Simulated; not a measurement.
# BLYP/cc-pVDZ run of C2H6S2 (SMILES SCCS)

Aim: the energy change on altering one bond length of C2H6S2 at BLYP/cc-pVDZ, from 2 runs. 

The results are computed with an electronic-structure code.

50 further runs of the same task are left out: 50 set aside as unsound or not needed. Runs told in other sessions of the task aren't counted.

**1. The molecule**

The species is C2H6S2 (10 atoms), meant as a singlet with charge 0. As SMILES, `SCCS`. Geometry: relaxed at PBE0-D4/def2-TZVP. This is a higher conformer, about 10 kJ/mol above the lowest found by a separate search.

Bond lengths: S1–C2 1.819 Å, C2–C3 1.514 Å, C3–S4 1.810 Å, S1–H5 1.342 Å, C2–H6 1.092 Å, C2–H7 1.093 Å, C3–H8 1.092 Å, C3–H9 1.092 Å, S4–H10 1.343 Å. Some angles: S1–C2–C3 110.7°, C2–C3–S4 114.4°, S1–C2–H6 108.8°, S1–C2–H7 109.6°, C3–C2–H6 109.2°, C3–C2–H7 110.3°, C2–S1–H5 95.6°, C2–C3–H8 110.2°, C2–C3–H9 110.1°, S4–C3–H8 104.5°.

**2. The energy at BLYP/cc-pVDZ**

Input file job.yaml:

```yaml
basis:
  gaussian: {orbitals: cc-pVDZ}
crystal:
  periodic: [false, false, false]
  atoms:
    - {symbol: S, position_ang: [-1.358380, 0.439560, -1.287320]}
    - {symbol: C, position_ang: [-0.269010, 0.629000, 0.156960]}
    - {symbol: C, position_ang: [0.304070, -0.708350, 0.574850]}
    - {symbol: S, position_ang: [1.193920, -1.583080, -0.735920]}
    - {symbol: H, position_ang: [-2.158550, 1.474230, -0.985360]}
    - {symbol: H, position_ang: [-0.849690, 1.044060, 0.983190]}
    - {symbol: H, position_ang: [0.536230, 1.328480, -0.079790]}
    - {symbol: H, position_ang: [-0.500020, -1.390110, 0.860310]}
    - {symbol: H, position_ang: [0.958460, -0.582070, 1.440130]}
    - {symbol: H, position_ang: [2.142980, -0.651680, -0.927040]}
hamiltonian: {xc: {name: BLYP}}
accuracy: high
output: {orbitals: {seedname: orbitals}}
```

Launch:

```sh
$ dft run job.yaml --threads 1 --pin off --max-ram 3480MiB --events-out events.jsonl --progress --plain --runs-dir runs
```

What it wrote:

```text
Warning: RAYON_NUM_THREADS=1 ignored (pool sized by the plan → 1); use --threads N
Functional definition: BLYP
  name "BLYP"
  parameter beta = 0.0042
  parameter a = 0.04918
  parameter b = 0.132
  parameter c = 0.2533
  parameter d = 0.349
  exchange = b88_x(beta = beta)
  correlation = lyp_c(a = a, b = b, c = c, d = d)
2294 factors; integrals over basis functions are off by at most 4.0e-9 eV
mean field evaluation 1: about -23832.9911 eV, gradient 5.5e1 eV
mean field evaluation 2: about -23815.9474 eV, gradient 9.4e1 eV
mean field evaluation 4: about -23840.7169 eV, gradient 3.4e0 eV
mean field evaluation 8: about -23840.7530 eV, gradient 5.0e-2 eV
mean field evaluation 16: about -23840.7530 eV, gradient 8.4e-6 eV
mean field -23840.75302866 eV, -876.1315139604 hartree, gradient 5.6e-8 eV, S^2 0.000000; 0 other end points of the search recorded, 0 dependent functions left out
reference -23840.75308627 eV, -876.1315160777 hartree; 25, 25 occupied and 69, 69 virtual orbitals, 2294 factors
Total energy: -23840.75308627 eV, -876.1315160777 hartree
```

It took 8.7 s on 1 thread of Arm Neoverse V1, shared host; peak memory 0.27 GiB.

**3. The distorted shape, same level**

Input file molecule.yaml:

```yaml
crystal:
  periodic: [false, false, false]
  atoms:
    - {symbol: S, position_ang: [-2.497252, -0.678120, -1.057976]}
    - {symbol: C, position_ang: [-1.407882, -0.488680, 0.386304]}
    - {symbol: C, position_ang: [-0.834802, -1.826030, 0.804194]}
    - {symbol: S, position_ang: [0.055048, -2.700760, -0.506576]}
    - {symbol: H, position_ang: [-3.297422, 0.356550, -0.756016]}
    - {symbol: H, position_ang: [-1.988562, -0.073620, 1.212534]}
    - {symbol: H, position_ang: [-0.602642, 0.210800, 0.149554]}
    - {symbol: H, position_ang: [-1.638892, -2.507790, 1.089654]}
    - {symbol: H, position_ang: [-0.180412, -1.699750, 1.669474]}
    - {symbol: H, position_ang: [2.142980, -0.651680, -0.927040]}
basis:
  gaussian: {orbitals: cc-pVDZ}
hamiltonian: {xc: {name: BLYP}}
accuracy: high
output: {orbitals: {seedname: orbitals}}
```

Launch:

```sh
$ dft run molecule.yaml --threads 1 --pin off --max-ram 3480MiB --events-out events.jsonl --progress --plain --runs-dir runs
```

What it wrote, cut to the lines that bear on the results:

```text
Warning: RAYON_NUM_THREADS=1 ignored (pool sized by the plan → 1); use --threads N
[... 9 set-up lines as earlier in the session ...]
2266 factors; integrals over basis functions are off by at most 4.0e-9 eV
mean field evaluation 1: about -23826.3284 eV, gradient 5.9e1 eV
mean field evaluation 2: about -23770.7783 eV, gradient 1.4e2 eV
mean field evaluation 4: about -23826.5304 eV, gradient 3.5e1 eV
mean field evaluation 8: about -23835.3558 eV, gradient 1.4e1 eV
mean field evaluation 16: about -23836.8456 eV, gradient 1.4e-8 eV
mean field -23836.84563488 eV, -875.9879198875 hartree, gradient 2.7e-8 eV, S^2 0.000000; 1 other end points of the search recorded, 0 dependent functions left out
reference -23836.84569508 eV, -875.9879221000 hartree; 25, 25 occupied and 69, 69 virtual orbitals, 2266 factors
Total energy: -23836.84569508 eV, -875.9879221000 hartree
```

Wall time 12 s (1 thread of Arm Neoverse V1, shared host); peak memory 0.26 GiB.

**4. Summary of results**

Level: BLYP/cc-pVDZ.

| quantity | value |
| --- | --- |
| first shape: total energy | -876.13152 Eh |
| first shape: HOMO energy | -5.10 eV |
| first shape: LUMO energy | -0.22 eV |
| first shape: HOMO–LUMO gap | 4.88 eV |
| distorted shape: total energy | -875.98792 Eh |
| distorted shape: HOMO energy | -5.30 eV |
| distorted shape: LUMO energy | -5.13 eV |
| distorted shape: HOMO–LUMO gap | 0.17 eV |
| energy change with the S4–H10 bond stretched from 1.343 to 2.955 Å | 3.907 eV |

**Reading.** One bond (distorted shape) is far stretched, which a spin-restricted single reference describes badly; a broken-symmetry solution may lie lower. With the S4–H10 bond stretched from 1.343 to 2.955 Å the energy rises by 3.91 eV (377 kJ/mol). The first shape isn't relaxed at this level, so the change isn't measured from a minimum. A restricted reference can't describe the breaking bond well at this length.
